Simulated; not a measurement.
Born–Oppenheimer molecular dynamics of CH6BCl (9 atoms, charge 0, multiplicity 1). It starts at the highest image of a converged band, a first-order saddle point between two minima.

All numbers below come from RKS PBE0-D4/def2-SVP.

```
ensemble                      : NVE (velocity Verlet)
time step                     : 0.5 fs
steps asked                   : 200
starting velocities drawn for : 100 K
seed                          : 5914
```

Frames 1 fs apart, positions in Å, forces in eV/Å.

Velocities at 85 fs (Å/ps):

```
B 0.46 12.42 2.85
C -0.01 8.53 0.79
H 14.06 8.88 -10.79
H 1.76 -0.74 -8.05
H -6.40 14.79 -0.14
H -5.03 8.88 13.05
H 10.66 4.78 7.93
Cl -0.61 -8.08 -0.28
H 1.79 12.89 -32.25
```

```xyz
9
Properties=species:S:1:pos:R:3:forces:R:3 time_fs=85 energy_less_start_eV=-0.292 T=423
B 0.002 0.549 0.349 -0.11 0.01 0.34
C -0.002 0.479 1.919 0.07 -0.13 0.23
H -0.886 0.041 2.408 -0.15 0.04 -0.26
H 0.883 -0.013 2.393 -0.23 0.47 -0.39
H -0.013 1.557 2.234 0.18 -0.36 -0.12
H 1.034 0.660 -0.249 0.39 0.00 -0.07
H -0.986 0.603 -0.351 -0.14 -0.04 0.26
Cl -0.196 -2.796 0.350 -0.01 -0.54 -0.01
H -0.170 -4.093 0.228 0.01 0.55 0.03
9
Properties=species:S:1:pos:R:3:forces:R:3 time_fs=86 energy_less_start_eV=-0.290 T=420
B 0.003 0.562 0.352 -0.05 -0.06 0.53
C -0.002 0.488 1.920 0.45 0.16 -0.01
H -0.873 0.049 2.397 -0.60 -0.17 0.00
H 0.884 -0.011 2.383 -0.20 0.51 -0.34
H -0.018 1.570 2.233 0.22 -0.48 -0.11
H 1.031 0.669 -0.236 0.55 0.03 -0.19
H -0.977 0.607 -0.342 -0.36 -0.01 0.10
Cl -0.196 -2.804 0.350 -0.02 0.06 0.05
H -0.168 -4.078 0.196 0.02 -0.05 -0.03
9
Properties=species:S:1:pos:R:3:forces:R:3 time_fs=87 energy_less_start_eV=-0.278 T=408
B 0.003 0.574 0.356 0.08 -0.11 0.62
C -0.001 0.496 1.921 0.59 0.34 -0.27
H -0.866 0.057 2.385 -0.90 -0.32 0.19
H 0.882 -0.004 2.370 -0.06 0.46 -0.22
H -0.021 1.579 2.232 0.24 -0.47 -0.07
H 1.033 0.679 -0.226 0.59 0.06 -0.24
H -0.970 0.612 -0.332 -0.53 0.01 -0.04
Cl -0.197 -2.812 0.349 -0.04 0.68 0.15
H -0.166 -4.064 0.163 0.03 -0.66 -0.12
9
Properties=species:S:1:pos:R:3:forces:R:3 time_fs=88 energy_less_start_eV=-0.278 T=408
B 0.004 0.586 0.360 0.25 -0.14 0.57
C 0.000 0.505 1.921 0.39 0.33 -0.44
H -0.867 0.061 2.375 -0.90 -0.33 0.24
H 0.881 0.006 2.354 0.15 0.34 -0.05
H -0.022 1.583 2.229 0.24 -0.33 0.00
H 1.041 0.688 -0.217 0.48 0.07 -0.22
H -0.969 0.616 -0.323 -0.59 0.03 -0.12
Cl -0.197 -2.820 0.349 -0.05 1.07 0.24
H -0.163 -4.056 0.130 0.05 -1.04 -0.21
9
Properties=species:S:1:pos:R:3:forces:R:3 time_fs=89 energy_less_start_eV=-0.296 T=428
B 0.004 0.598 0.364 0.40 -0.15 0.37
C 0.001 0.514 1.922 -0.11 0.11 -0.49
H -0.877 0.062 2.367 -0.60 -0.19 0.15
H 0.880 0.020 2.339 0.37 0.18 0.13
H -0.021 1.584 2.227 0.22 -0.08 0.10
H 1.054 0.699 -0.211 0.26 0.06 -0.14
H -0.973 0.621 -0.314 -0.53 0.04 -0.13
Cl -0.198 -2.828 0.349 -0.05 1.03 0.26
H -0.161 -4.057 0.094 0.05 -1.01 -0.24
9
Properties=species:S:1:pos:R:3:forces:R:3 time_fs=90 energy_less_start_eV=-0.317 T=450
B 0.005 0.610 0.369 0.47 -0.15 0.06
C 0.002 0.524 1.922 -0.68 -0.24 -0.43
H -0.892 0.062 2.360 -0.12 0.03 -0.01
H 0.884 0.036 2.324 0.50 0.03 0.27
H -0.018 1.584 2.225 0.18 0.19 0.20
H 1.068 0.710 -0.205 -0.01 0.06 -0.05
H -0.983 0.626 -0.307 -0.35 0.06 -0.07
Cl -0.199 -2.835 0.349 -0.04 0.60 0.19
H -0.158 -4.068 0.056 0.04 -0.57 -0.17
9
Properties=species:S:1:pos:R:3:forces:R:3 time_fs=91 energy_less_start_eV=-0.319 T=452
B 0.007 0.622 0.374 0.47 -0.15 -0.29
C 0.003 0.533 1.921 -1.06 -0.58 -0.28
H -0.909 0.061 2.354 0.35 0.23 -0.14
H 0.892 0.052 2.313 0.48 -0.05 0.34
H -0.013 1.586 2.226 0.13 0.40 0.28
H 1.083 0.721 -0.201 -0.26 0.05 0.04
H -0.995 0.632 -0.300 -0.10 0.07 0.02
Cl -0.199 -2.842 0.349 -0.02 -0.01 0.04
H -0.154 -4.084 0.017 0.01 0.05 -0.02
9
Properties=species:S:1:pos:R:3:forces:R:3 time_fs=92 energy_less_start_eV=-0.302 T=434
B 0.009 0.634 0.379 0.39 -0.14 -0.60
C 0.002 0.541 1.921 -1.13 -0.79 -0.07
H -0.922 0.063 2.346 0.67 0.36 -0.20
H 0.904 0.068 2.304 0.29 -0.05 0.33
H -0.007 1.591 2.229 0.08 0.46 0.30
H 1.095 0.733 -0.196 -0.45 0.04 0.09
H -1.009 0.639 -0.294 0.15 0.08 0.12
Cl -0.200 -2.849 0.349 0.01 -0.58 -0.12
H -0.150 -4.100 -0.023 -0.01 0.62 0.15
9
Properties=species:S:1:pos:R:3:forces:R:3 time_fs=93 energy_less_start_eV=-0.283 T=413
B 0.011 0.646 0.383 0.27 -0.13 -0.82
C 0.001 0.549 1.920 -0.87 -0.78 0.15
H -0.929 0.069 2.336 0.79 0.38 -0.16
H 0.919 0.083 2.299 -0.02 0.01 0.26
H 0.000 1.601 2.235 0.03 0.34 0.25
H 1.103 0.746 -0.190 -0.55 0.05 0.11
H -1.021 0.646 -0.286 0.36 0.08 0.19
Cl -0.201 -2.857 0.349 0.02 -0.95 -0.26
H -0.147 -4.110 -0.061 -0.03 0.99 0.29
9
Properties=species:S:1:pos:R:3:forces:R:3 time_fs=94 energy_less_start_eV=-0.275 T=405
B 0.013 0.657 0.386 0.13 -0.11 -0.93
C -0.001 0.556 1.919 -0.38 -0.53 0.32
H -0.929 0.077 2.325 0.68 0.30 -0.03
H 0.934 0.099 2.296 -0.34 0.07 0.18
H 0.007 1.615 2.243 -0.02 0.09 0.15
H 1.106 0.758 -0.183 -0.55 0.06 0.07
H -1.029 0.654 -0.276 0.49 0.09 0.21
Cl -0.201 -2.864 0.349 0.03 -1.07 -0.33
H -0.143 -4.111 -0.097 -0.04 1.11 0.36
9
Properties=species:S:1:pos:R:3:forces:R:3 time_fs=95 energy_less_start_eV=-0.280 T=410
B 0.016 0.669 0.389 -0.03 -0.10 -0.90
C -0.003 0.564 1.919 0.24 -0.12 0.40
H -0.922 0.089 2.314 0.37 0.12 0.16
H 0.946 0.115 2.294 -0.57 0.09 0.12
H 0.014 1.629 2.252 -0.07 -0.19 0.02
H 1.104 0.772 -0.175 -0.45 0.07 -0.01
H -1.034 0.663 -0.264 0.52 0.09 0.18
Cl -0.202 -2.872 0.348 0.03 -0.93 -0.31
H -0.140 -4.101 -0.129 -0.03 0.97 0.34
9
Properties=species:S:1:pos:R:3:forces:R:3 time_fs=96 energy_less_start_eV=-0.288 T=418
B 0.018 0.680 0.391 -0.17 -0.09 -0.75
C -0.005 0.570 1.919 0.83 0.34 0.36
H -0.912 0.102 2.304 -0.07 -0.12 0.39
H 0.952 0.132 2.294 -0.68 0.06 0.09
H 0.021 1.641 2.262 -0.12 -0.41 -0.09
H 1.097 0.786 -0.168 -0.26 0.09 -0.12
H -1.033 0.672 -0.251 0.46 0.08 0.09
Cl -0.203 -2.880 0.348 0.02 -0.55 -0.19
H -0.138 -4.083 -0.158 -0.02 0.59 0.21
```

Of the whole run (100 fs, mean temperature of the second half 412 K): The conserved energy stayed within 0.092 meV per atom of its start (net change 0.057 meV per atom), so the integration is sound. The kinetic energy rose, since the run started high on the potential surface and went downhill. It ends in pieces (CH5B + ClH), so much of that is their flight and rotation, not heat. A run of 0.1 ps of so small a system gives no equilibrium averages. The orbitals stay closed-shell, which can raise the energy where a bond breaks towards radicals; this wasn't checked here.

Run time: 6.7 min on 1 thread of Arm Neoverse V2, on a shared host, peak memory 0.16 GiB.
